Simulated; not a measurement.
The input, for the program:

```yaml
crystal:
  periodic: [false, false, false]
  atoms:
    - {symbol: Si, position_ang: [0.000000, 0.000000, -2.622600]}
    - {symbol: B, position_ang: [0.000000, 0.000000, -0.786100]}
    - {symbol: Si, position_ang: [0.000000, 0.000000, 0.965500]}
    - {symbol: H, position_ang: [0.000000, 0.000000, 2.443200]}
basis:
  gaussian: {orbitals: cc-pVDZ}
total_charge: 1
magnetization: {spin_polarized: false, initial_magnetization: 1}
correlation: {method: fic_mrcisd_q, electrons: outside_noble_gas, active_space: {window: {electrons: 9, orbitals: 9}}}
```

```sh
$ dft run in.yaml --threads 1 --pin off --events-out ev --progress --plain --max-ram 2393MiB
```

Log:

```
545 factors; integrals over basis functions are off by at most 1.2e-3 eV
mean field evaluation 1: about -16397.1890 eV, gradient 2.4e1 eV
mean field evaluation 2: about -16397.2785 eV, gradient 2.3e1 eV
mean field evaluation 4: about -16399.6864 eV, gradient 3.2e0 eV
mean field evaluation 8: about -16399.7800 eV, gradient 3.4e-1 eV
mean field evaluation 16: about -16399.7815 eV, gradient 2.9e-6 eV
mean field evaluation 32: about -16394.1094 eV, gradient 3.1e-5 eV
mean field evaluation 64: about -16394.4057 eV, gradient 2.3e0 eV
mean field evaluation 96: about -16394.0817 eV, gradient 8.8e-1 eV
mean field evaluation 128: about -16393.7112 eV, gradient 6.4e0 eV
mean field -16399.78152215 eV, -602.6808547679 hartree, gradient 2.9e-6 eV, S^2 0.750000; 10 other end points of the search recorded, 0 dependent functions left out
reference -16399.78152215 eV, -602.6808547679 hartree; 17, 16 occupied and 38, 39 virtual orbitals, 545 factors
state -16401.99023948 eV, -602.7620236324 hartree
contracted CI cycle   1: correlation 0.00000000 eV, 0.0000000000 hartree, residual 1.49e1 eV
contracted CI cycle   2: correlation -4.26614509 eV, -0.1567779404 hartree, residual 3.38e0 eV
contracted CI cycle   3: correlation -4.51684608 eV, -0.1659910316 hartree, residual 1.09e0 eV
contracted CI cycle   4: correlation -4.54345506 eV, -0.1669688939 hartree, residual 4.29e-1 eV
contracted CI cycle   5: correlation -4.54749083 eV, -0.1671172055 hartree, residual 1.66e-1 eV
contracted CI cycle   6: correlation -4.54806822 eV, -0.1671384244 hartree, residual 6.04e-2 eV
contracted CI cycle   7: correlation -4.54814980 eV, -0.1671414223 hartree, residual 2.29e-2 eV
contracted CI cycle   8: correlation -4.54816169 eV, -0.1671418594 hartree, residual 8.81e-3 eV
contracted CI cycle   9: correlation -4.54816341 eV, -0.1671419225 hartree, residual 3.36e-3 eV
contracted CI cycle  10: correlation -4.54816366 eV, -0.1671419316 hartree, residual 1.12e-3 eV
state -16401.99023948 eV, -602.7620236324 hartree; corrected -16407.05663874 eV, -602.9482103712 hartree
state -16401.90240834 eV, -602.7587958978 hartree
contracted CI cycle   1: correlation 0.00000000 eV, 0.0000000000 hartree, residual 1.50e1 eV
contracted CI cycle   2: correlation -4.35314969 eV, -0.1599753005 hartree, residual 3.32e0 eV
contracted CI cycle   3: correlation -4.57984577 eV, -0.1683062276 hartree, residual 9.15e-1 eV
contracted CI cycle   4: correlation -4.59782948 eV, -0.1689671169 hartree, residual 3.07e-1 eV
contracted CI cycle   5: correlation -4.59990296 eV, -0.1690433158 hartree, residual 1.05e-1 eV
contracted CI cycle   6: correlation -4.60012894 eV, -0.1690516204 hartree, residual 3.38e-2 eV
contracted CI cycle   7: correlation -4.60015211 eV, -0.1690524718 hartree, residual 1.17e-2 eV
contracted CI cycle   8: correlation -4.60015484 eV, -0.1690525722 hartree, residual 3.92e-3 eV
contracted CI cycle   9: correlation -4.60015515 eV, -0.1690525838 hartree, residual 1.42e-3 eV
state -16401.90240834 eV, -602.7587958978 hartree; corrected -16407.02100532 eV, -602.9469008674 hartree
state -16401.99023948 eV, -602.7620236324 hartree; corrected -16407.05663874 eV, -602.9482103712 hartree
Total energy: -16407.05663874 eV, -602.9482103712 hartree
```

Natural occupations: 1.9851 1.9704 1.9271 1.9056 0.9825 0.0954 0.0737 0.0315 0.0286.

Ran on 1 thread of Arm Neoverse V2, shared host: 36 s wall, 0.39 GiB peak host memory.
